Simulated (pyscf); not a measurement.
Structures and frequencies: ωB97X-D3(BJ)/def2-SVP in PySCF.

### Question
Estimate the classical barrier height and the reaction energy of `[O]=[AlH]` + `[H][H]` → `[OH][AlH2]` at ωB97M-D3(BJ)/def2-TZVP. The step runs on the singlet surface, breaks H–H and forms Al–H, H–O; take the separated reactants as zero.

### Answer
ΔE‡ = 0.28 eV, ΔE = -2.60 eV. Zero-point energy shifts the barrier by +0.10 eV. It is an addition across a multiple bond or ene-type step, with an imaginary mode of 975i cm⁻¹. At the saddle there is also a short Al–H contact that neither side keeps. O=AlH lies 1.90 eV over its isomer HO–Al [singlet] (electronic energy, ωB97M-D3(BJ)/def2-TZVP). One saddle was located; it need not be the lowest between these sides.
